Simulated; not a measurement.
Reactions of C3H5FO2 (`CC(O)(F)C=O`).

Computed with an electronic-structure code on PBE0-D4/def2-TZVP structures; ΔE is electronic, products minus reactants. CCSD(T)/CBS adds triple-zeta CCSD(T) − MP2 to the extrapolated MP2 energy (def2 sets, frozen cores). This one scheme is used for every species. Functionals use def2-TZVPP. Triplets are unrestricted, without spin–orbit coupling. One conformer a species, not always the lowest.

```csv
reaction,B2PLYP (eV),PBE-D4 (eV),HF/CBS(def2) (eV)
`CC(O)(F)C=O` + CH₃OH → `CC(O)(F)CO` + `C=O`,0.07,0.12,0.04
`CC(O)(F)C=O` → `[CH2]` (triplet) + `O=CC(O)F`,4.69,4.85,3.26
`CC(O)(F)C=O` → `C=C(O)OCF`,0.79,0.77,0.72
`CC(O)(F)C=O` + `C=CS` → `C=CSC=O` + `CC(O)F`,-0.32,-0.40,-0.16
`CC(O)(F)C=O` + H₂S → `CC(O)(F)S` + `C=O`,0.45,0.43,0.49
```

(1) Give the CCSD(T)/CBS values in the same order. (An estimate is asked.)

Largest T1 diagnostic: 0.016, for `C=CSC=O`.

## Answers

(1) The calculation gave: 0.03, 4.82, 0.82, -0.23, 0.44 eV.

Wall times of runs on species here: CCSD(T)/def2-TZVPP single point (12 runs), 0.3 s to 5.1 min each. They ran on 2 to 4 threads of various AMD EPYC, Arm Neoverse and Intel Xeon processors (where recorded), plus one NVIDIA H100 GPU for one of the runs. Some shared hosts and GPUs; development build.
